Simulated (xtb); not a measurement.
ammonia (H$_{3}$N), singlet, at a GFN2-xTB geometry. Base run: GFN1-xTB in xtb.

The xtb input:
```
$ xtb mol.xyz --gfn 1 --chrg 0 --uhf 0 --json

# file mol.xyz
4

N     -0.00088861     0.00220129     0.11002386
H      0.01587655     0.93846578    -0.27548989
H      0.81249024    -0.48875726    -0.24050098
H     -0.82214652    -0.46511757    -0.25417613
```

Variants of this job, named by their change:

```
change                         ΔE vs base (eV)  SCF cycles  dipole (D)
-----------------------------  ---------------  ----------  ----------
base                                      0.00           6        2.09
charge = 0; multiplicity = 3              8.47           6        0.30
charge = 1; multiplicity = 2             16.97           6           -
charge = -1; multiplicity = 2             0.98           6           -
charge = 1; multiplicity = 4             29.49           7           -
charge = 2; multiplicity = 1             45.50           7           -
charge = 0; multiplicity = 5             23.14           8        0.50
```

All states are at the same geometry, so the differences are vertical. In GFN-xTB differences between charges lack an empirical shift and aren't ionisation energies, and spin states lack spin polarisation.
